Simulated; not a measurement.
## Nudged elastic band run: AlClH3N

Input:

```yaml
crystal:
  periodic: [false, false, false]
  atoms:
    - { symbol: Al, position_ang: [0.590874, 0.044571, 0.046933] }
    - { symbol: "N", position_ang: [0.934932, -0.040013, 1.786987] }
    - { symbol: H, position_ang: [0.235454, -0.135416, 2.527067] }
    - { symbol: H, position_ang: [1.873911, -0.000403, 2.190801] }
    - { symbol: H, position_ang: [1.756914, 0.193994, -1.015935] }
    - { symbol: Cl, position_ang: [-1.437185, -0.062733, -0.564453] }
basis:
  gaussian: { orbitals: def2-SVP }
hamiltonian:
  xc: pbe
neb:
  order_check: false
  images: 7
  f_tol: 0.03
  max_iterations: 60
  final_atoms:
    - { symbol: Al, position_ang: [0.29650919, -0.93044867, -0.64499353] }
    - { symbol: "N", position_ang: [1.23434748, 0.12754654, 1.14011609] }
    - { symbol: H, position_ang: [0.44771323, 0.62285342, 1.59155754] }
    - { symbol: H, position_ang: [1.64859335, -0.51157193, 1.83666714] }
    - { symbol: H, position_ang: [1.96207339, 0.82094997, 0.90696083] }
    - { symbol: Cl, position_ang: [-1.63433663, -0.12932933, 0.14109194] }
  initial_path:
    images:
      - { positions_ang: [[0.590874, 0.044571, 0.046933], [0.934932, -0.040013, 1.786987], [0.235454, -0.135416, 2.527067], [1.873911, -0.000403, 2.190801], [1.756914, 0.193994, -1.015935], [-1.437185, -0.062733, -0.564453]] }
      - { positions_ang: [[0.44334234, 0.03715822, 0.03508481], [1.04577248, -0.03363912, 1.74291899], [0.30149243, -0.1739284, 2.42930559], [1.96944146, 0.06098564, 2.17942526], [1.75509899, 0.14654519, -0.71275897], [-1.56024772, -0.03712152, -0.70257568]] }
      - { positions_ang: [[0.29581069, 0.02974543, 0.02323662], [1.15661296, -0.02726523, 1.69885098], [0.36753087, -0.21244081, 2.33154417], [2.06497193, 0.12237427, 2.16804951], [1.75328399, 0.09909637, -0.40958293], [-1.68331043, -0.01151003, -0.84069835]] }
      - { positions_ang: [[0.14827903, 0.02233265, 0.01138842], [1.26745344, -0.02089135, 1.65478297], [0.4335693, -0.25095321, 2.23378276], [2.16050239, 0.18376291, 2.15667377], [1.75146898, 0.05164756, -0.1064069], [-1.80637315, 0.01410145, -0.97882103]] }
      - { positions_ang: [[0.00074738, 0.01491986, -0.00045977], [1.37829392, -0.01451747, 1.61071496], [0.49960774, -0.28946562, 2.13602135], [2.25603286, 0.24515155, 2.14529803], [1.74965397, 0.00419874, 0.19676914], [-1.92943587, 0.03971294, -1.1169437]] }
      - { positions_ang: [[0.07468783, -0.22142227, -0.16159321], [1.34230731, 0.02099853, 1.49306524], [0.48663411, -0.06138586, 1.99990539], [2.10417298, 0.05597068, 2.06814031], [1.80275883, 0.20838655, 0.37431706], [-1.85566106, -0.00254763, -0.80243479]] }
      - { positions_ang: [[0.14862828, -0.4577644, -0.32272665], [1.3063207, 0.05651454, 1.37541553], [0.47366048, 0.1666939, 1.86378944], [1.9523131, -0.13321019, 1.99098258], [1.85586368, 0.41257435, 0.55186498], [-1.78188625, -0.0448082, -0.48792588]] }
      - { positions_ang: [[0.22256873, -0.69410654, -0.48386009], [1.27033409, 0.09203054, 1.25776581], [0.46068686, 0.39477366, 1.72767349], [1.80045322, -0.32239106, 1.91382486], [1.90896854, 0.61676216, 0.72941291], [-1.70811144, -0.08706877, -0.17341697]] }
      - { positions_ang: [[0.29650919, -0.93044867, -0.64499353], [1.23434748, 0.12754654, 1.14011609], [0.44771323, 0.62285342, 1.59155754], [1.64859335, -0.51157193, 1.83666714], [1.96207339, 0.82094997, 0.90696083], [-1.63433663, -0.12932933, 0.14109194]] }
```

Launched with:

```bash
$ dft run input.yaml --threads 1 --pin off --max-ram 2048MiB --backend cpu --events-out ev --progress --plain --runs-dir out
```

Output, in part (warnings, iteration lines, the closing report on the highest movable image, with atoms numbered from 0):

```
NEB end point (image 0): max|allowed force component| = 9.160e-3 eV/Å (the criterion of neb.relax_end_points is 1.000e-2)
NEB end point (image 8): max|allowed force component| = 2.461e-2 eV/Å (the criterion of neb.relax_end_points is 1.000e-2)
NEB iter   1: max|band force component| = 5.621e0 eV/Å  barrier→ = 4.6530 eV  barrier← = 3.8645 eV  Δτ_max = 0.2000 Å  (239 SCF iters)
NEB iter   2: max|band force component| = 2.245e0 eV/Å  barrier→ = 3.7185 eV  barrier← = 2.9300 eV  Δτ_max = 0.2000 Å  (222 SCF iters)
NEB iter   3: max|band force component| = 1.606e0 eV/Å  barrier→ = 3.2099 eV  barrier← = 2.4214 eV  Δτ_max = 0.1945 Å  (207 SCF iters)
NEB iter   4: max|band force component| = 2.091e0 eV/Å  barrier→ = 2.8863 eV  barrier← = 2.0978 eV  Δτ_max = 0.1005 Å  (208 SCF iters)
NEB iter   5: max|band force component| = 1.604e0 eV/Å  barrier→ = 2.8280 eV  barrier← = 2.0395 eV  Δτ_max = 0.0995 Å  (189 SCF iters)
NEB iter   6: max|band force component| = 8.933e-1 eV/Å  barrier→ = 2.6335 eV  barrier← = 1.8450 eV  Δτ_max = 0.2000 Å  (189 SCF iters)
NEB iter   7: max|band force component| = 1.041e0 eV/Å  barrier→ = 1.9526 eV  barrier← = 1.1641 eV  Δτ_max = 0.0999 Å  (213 SCF iters)
NEB iter   8: max|band force component| = 1.730e0 eV/Å  barrier→ = 2.1173 eV  barrier← = 1.3289 eV  Δτ_max = 0.0506 Å  (192 SCF iters)
NEB iter   9: max|band force component| = 1.558e0 eV/Å  barrier→ = 2.1502 eV  barrier← = 1.3617 eV  Δτ_max = 0.0251 Å  (189 SCF iters)
NEB iter  10: max|band force component| = 1.080e0 eV/Å  barrier→ = 2.1415 eV  barrier← = 1.3530 eV  Δτ_max = 0.0500 Å  (193 SCF iters)
NEB iter  11: max|band force component| = 7.567e-1 eV/Å  barrier→ = 2.1883 eV  barrier← = 1.3998 eV  Δτ_max = 0.0502 Å  (189 SCF iters)
NEB iter  12: max|band force component| = 5.293e-1 eV/Å  barrier→ = 2.2268 eV  barrier← = 1.4383 eV  Δτ_max = 0.1009 Å  (194 SCF iters)
NEB iter  13: max|band force component| = 1.071e0 eV/Å  barrier→ = 2.3300 eV  barrier← = 1.5415 eV  CI = image 2  Δτ_max = 0.1011 Å  (189 SCF iters)
NEB iter  14: max|band force component| = 5.537e-1 eV/Å  barrier→ = 2.4543 eV  barrier← = 1.6658 eV  CI = image 2  Δτ_max = 0.2000 Å  (190 SCF iters)
NEB iter  15: max|band force component| = 6.231e-1 eV/Å  barrier→ = 2.4788 eV  barrier← = 1.6903 eV  CI = image 2  Δτ_max = 0.1006 Å  (198 SCF iters)
NEB iter  16: max|band force component| = 2.861e-1 eV/Å  barrier→ = 2.4698 eV  barrier← = 1.6814 eV  CI = image 2  Δτ_max = 0.2000 Å  (191 SCF iters)
NEB iter  17: max|band force component| = 3.735e-1 eV/Å  barrier→ = 2.4670 eV  barrier← = 1.6785 eV  CI = image 2  Δτ_max = 0.1001 Å  (190 SCF iters)
NEB iter  18: max|band force component| = 2.897e-1 eV/Å  barrier→ = 2.4653 eV  barrier← = 1.6768 eV  CI = image 2  Δτ_max = 0.1002 Å  (189 SCF iters)
NEB iter  19: max|band force component| = 1.740e-1 eV/Å  barrier→ = 2.4650 eV  barrier← = 1.6765 eV  CI = image 2  Δτ_max = 0.0417 Å  (187 SCF iters)
NEB iter  20: max|band force component| = 5.348e-2 eV/Å  barrier→ = 2.4648 eV  barrier← = 1.6763 eV  CI = image 2  Δτ_max = 0.0270 Å  (196 SCF iters)
NEB iter  21: max|band force component| = 4.203e-2 eV/Å  barrier→ = 2.4648 eV  barrier← = 1.6763 eV  CI = image 2  Δτ_max = 0.0367 Å  (184 SCF iters)
NEB iter  22: max|band force component| = 3.685e-2 eV/Å  barrier→ = 2.4648 eV  barrier← = 1.6763 eV  CI = image 2  Δτ_max = 0.0820 Å  (180 SCF iters)
NEB iter  23: max|band force component| = 3.699e-2 eV/Å  barrier→ = 2.4648 eV  barrier← = 1.6763 eV  CI = image 2  Δτ_max = 0.0234 Å  (171 SCF iters)
NEB iter  24: max|band force component| = 2.131e-2 eV/Å  barrier→ = 2.4648 eV  barrier← = 1.6763 eV  CI = image 2  Δτ_max = 0.0000 Å  (361 SCF iters)
Total energy: -20640.70022865 eV, -758.5317426340 hartree
Atom 0 at     0.400941     0.583462    -0.236025 Å, force    -0.000177    -0.000115    -0.000079 eV/Å
Atom 1 at     1.004697    -0.041697     1.470510 Å, force     0.000228    -0.000134     0.000066 eV/Å
Atom 2 at     0.631618    -0.684874     2.197425 Å, force    -0.000055    -0.000017    -0.000091 eV/Å
Atom 3 at     1.798198     0.483079     1.869881 Å, force    -0.000041     0.000092    -0.000067 eV/Å
Atom 4 at     1.775637    -0.363885     0.190651 Å, force    -0.000205     0.000087     0.000127 eV/Å
Atom 5 at    -1.656191     0.023916    -0.521041 Å, force     0.000250     0.000087     0.000044 eV/Å
Dipole moment:     0.378591    -0.034539     0.573350 e Å
```

It converged. The profile has 2 maxima (images 2, 6) with wells between them (image 4): this band takes more than one step, which may be the mechanism or a detour left from its start path. Neighbouring images differ by up to 1.7 eV, so the band resolves the path poorly. A vibrational analysis at the climbing image gives one clearly imaginary mode, 1230i cm⁻¹: a first-order saddle point. The orbitals stay closed-shell, which can raise the energy where a bond breaks towards radicals; this wasn't checked here.

Final band (atoms are numbered from 1 in the order of the input):

```csv
image,path coordinate (Å),energy (eV),Al1–N2 (Å),Al1–H5 (Å),N2–H5 (Å)
0,0.00,0.00,1.78,1.58,2.93
1,0.96,0.72,1.77,1.57,2.41
2,1.93,2.46,1.92,1.72,1.53
3,2.93,0.83,2.25,2.64,1.03
4,3.93,0.81,2.35,2.88,1.03
5,4.93,1.40,3.42,2.97,1.03
6,5.93,1.49,3.58,3.19,1.03
7,6.93,1.19,2.89,3.01,1.03
8,7.92,0.79,2.28,2.87,1.03
```

The run took 3.6 min on 1 thread of Arm Neoverse V2 (shared host), peak memory 0.11 GiB.
